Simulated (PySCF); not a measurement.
PySCF input:

```python
from pyscf import gto, scf, dft

mol = gto.M(
    atom='''
    Si    0.13481390   -0.00182868    0.00000152
    H    -0.95884006   -1.10354087    0.01036727
    H    -0.92855461    1.12914243   -0.01038861
    ''',
    basis='def2-tzvpd',
    charge=-1,
    spin=1,
    verbose=4,
)

mf = dft.UKS(mol, xc='pw6b95').density_fit(auxbasis='def2-universal-jkfit')
mf.grids.level = 3
mf.conv_tol = 1e-9
mf.max_cycle = 100
mf.max_memory = 1500
mf.kernel()
if not mf.converged:
    mf = mf.newton()
    mf.kernel(mf.make_rdm1())
for _ in range(2):
    mo, _, stable, _ = mf.stability(return_status=True)
    if stable:
        break
    mf.kernel(mf.make_rdm1(mo, mf.mo_occ))
mf.analyze()
```

Problem. Which total energy does the run end on?

Solution. -290.91083 Eh (PW6B95/def2-TZVPD).
